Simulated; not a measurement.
# One shape, several levels: H3O+ (oxonium)

Wanted: a comparison of 6 runs (CAM-B3LYP/3-21G, UPBE/3-21G, UPBE0/3-21G, UPBE0/6-31G, r2SCAN/6-31G, UCCSD(T)/6-31G) of H3O+ (oxonium). 

The results are computed with an electronic-structure code.

## (1) Starting point

H3O+: 4 atoms, total charge +1, spin state singlet. As SMILES, `[OH3+]`. The H4–O1 distance was set to 1.476 Å, away from the relaxed value. At this shape a bond of the SMILES string is far longer than usual.

Bond lengths: O1–H2 0.983 Å, O1–H3 0.983 Å. Angles: H2–O1–H3 112.0°.

## (2) A single-point energy at CAM-B3LYP/3-21G (run 1)

The input, in.yaml:

```yaml
crystal:
  periodic: [false, false, false]
  atoms:
    - {symbol: O, position_ang: [0.292511, 0.154372, -0.488415]}
    - {symbol: H, position_ang: [0.310691, 1.134832, -0.415045]}
    - {symbol: H, position_ang: [-0.316949, -0.151228, -1.197195]}
    - {symbol: H, position_ang: [0.003130, -0.491800, 0.806120]}
basis:
  gaussian:
    orbitals: 3-21G.json
total_charge: 1
hamiltonian:
  xc: {name: CAM-B3LYP}
accuracy: high
```

The basis set 3-21G is read from a file made from the Basis Set Exchange's data (not shown).

Launch:

```sh
$ dft run in.yaml --threads 1 --pin off --max-ram 2610MiB --events-out events.jsonl --progress --plain --runs-dir runs
```

The log of the run:

```text
Warning: RAYON_NUM_THREADS=1 ignored (pool sized by the plan → 1); use --threads N
Functional definition: CAM-B3LYP
  name "CAM-B3LYP"
  parameter alpha = 0.19
  parameter beta = 0.46
  parameter omega = 0.33/bohr
  parameter ac = 0.81
  exchange = (1 - alpha - beta)*b88_x + beta*b88_x_sr(omega) + alpha*exact_x + beta*exact_x_lr(omega)
  correlation = (1 - ac)*vwn5_c + ac*lyp_c
232 factors; integrals over basis functions are off by at most 4.0e-9 eV
114 factors; integrals over basis functions are off by at most 1.7e-9 eV
mean field evaluation 1: about -2061.0427 eV, gradient 8.7e1 eV
mean field evaluation 2: about -2053.0892 eV, gradient 1.0e2 eV
mean field evaluation 4: about -2072.7645 eV, gradient 7.9e-1 eV
mean field evaluation 8: about -2072.7587 eV, gradient 2.6e-2 eV
mean field evaluation 16: about -2072.7587 eV, gradient 2.0e-7 eV
mean field -2072.75868499 eV, -76.1724767069 hartree, gradient 2.1e-8 eV, S^2 0.000000; 0 other end points of the search recorded, 0 dependent functions left out
reference -2072.75869468 eV, -76.1724770634 hartree; 5, 5 occupied and 10, 10 virtual orbitals, 232 factors
Total energy: -2072.75869468 eV, -76.1724770634 hartree
```

Wall time 0.22 s (1 thread of AMD EPYC 9R45 (Zen 5), shared host).

## (3) A single-point energy at UPBE/3-21G (run 2)

The input, input.yaml:

```yaml
crystal:
  periodic: [false, false, false]
  atoms:
    - {symbol: O, position_ang: [0.292511, 0.154372, -0.488415]}
    - {symbol: H, position_ang: [0.310691, 1.134832, -0.415045]}
    - {symbol: H, position_ang: [-0.316949, -0.151228, -1.197195]}
    - {symbol: H, position_ang: [0.003130, -0.491800, 0.806120]}
basis:
  gaussian: {orbitals: 3-21G.json}
total_charge: 1
magnetization: {spin_polarized: true}
hamiltonian: {xc: {name: PBE}}
accuracy: high
```

The basis set 3-21G is read from a file made from the Basis Set Exchange's data (not shown).

Launch:

```sh
$ dft run input.yaml --threads 1 --pin off --max-ram 2610MiB --events-out events.jsonl --progress --plain --runs-dir runs
```

The log of the run:

```text
Warning: RAYON_NUM_THREADS=1 ignored (pool sized by the plan → 1); use --threads N
Functional definition: PBE
  name "PBE"
  parameter kappa = 0.804
  parameter beta = 0.06672455060314922
  exchange = pbe_x(kappa = kappa, mu = beta*pi^2/3)
  correlation = pbe_c(beta = beta)
232 factors; integrals over basis functions are off by at most 4.0e-9 eV
mean field evaluation 1: about -2054.9312 eV, gradient 7.2e1 eV
mean field evaluation 2: about -2006.3860 eV, gradient 1.0e2 eV
mean field evaluation 4: about -2071.2072 eV, gradient 5.8e0 eV
mean field evaluation 8: about -2071.3947 eV, gradient 8.2e-2 eV
mean field evaluation 16: about -2071.3947 eV, gradient 3.5e-7 eV
mean field -2071.39472815 eV, -76.1223522178 hartree, gradient 3.2e-8 eV, S^2 0.000000; 0 other end points of the search recorded, 0 dependent functions left out
reference -2071.39472955 eV, -76.1223522693 hartree; 5, 5 occupied and 10, 10 virtual orbitals, 232 factors
Total energy: -2071.39472955 eV, -76.1223522693 hartree
```

It took 0.32 s on 1 thread of AMD EPYC 9R45 (Zen 5), shared host.

Runs 3 to 5 aren't shown in full; the table further down has their settings and results.

## (4) A single-point energy at UCCSD(T)/6-31G (run 6)

The input, job.yaml:

```yaml
crystal:
  periodic: [false, false, false]
  atoms:
    - {symbol: O, position_ang: [0.292511, 0.154372, -0.488415]}
    - {symbol: H, position_ang: [0.310691, 1.134832, -0.415045]}
    - {symbol: H, position_ang: [-0.316949, -0.151228, -1.197195]}
    - {symbol: H, position_ang: [0.003130, -0.491800, 0.806120]}
basis:
  gaussian:
    orbitals: 6-31G
total_charge: 1
magnetization:
  spin_polarized: true
correlation:
  method: ccsd_t
  frozen_orbitals: {H: 0, O: 1}
accuracy: high
scf:
  omitted_lower_state_checks: [cluster_reference, increment]
```

Launch:

```sh
$ dft run job.yaml --threads 1 --pin off --max-ram 2610MiB --events-out events.jsonl --progress --plain --runs-dir runs
```

The log of the run:

```text
Warning: RAYON_NUM_THREADS=1 ignored (pool sized by the plan → 1); use --threads N
[... 12 lines left out ...]
1 core orbitals not correlated: weight in the atoms' cores, before any rotation towards them, 1.000 or more for the frozen orbitals, at most 0.000 for the correlated occupied ones
[... 23 lines left out ...]
Total energy: -2077.09899158 eV, -76.3319800324 hartree
Checks for a lower state left out: cluster_reference, increment
```

Wall time 0.08 s (1 thread of AMD EPYC 9R45 (Zen 5), shared host).

## (5) All runs side by side

| run | level | frozen core orbitals | energy (Eh) | wall time |
| --- | --- | --- | --- | --- |
| 1 | CAM-B3LYP/3-21G | – | -76.172477 | 0.22 s |
| 2 | UPBE/3-21G | – | -76.122352 | 0.32 s |
| 3 | UPBE0/3-21G | – | -76.121020 | 0.3 s |
| 4 | UPBE0/6-31G | – | -76.511141 | 0.3 s |
| 5 | r2SCAN/6-31G | – | -76.554217 | 0.38 s |
| 6 | UCCSD(T)/6-31G | 1 | -76.331980 | 0.08 s |

## (6) What came out

| quantity | value |
| --- | --- |
| run 6: total energy | -76.33198 Eh |
| run 6: correlation energy (1 core orbital frozen) | -154.1 mEh |
| run 6: (T) correction | -1.86 mEh |
| run 6: T1 diagnostic | 0.018 |

What this shows: Totals of different functionals can't be ranked against each other. All runs together took 1.6 s, the longest 0.38 s.
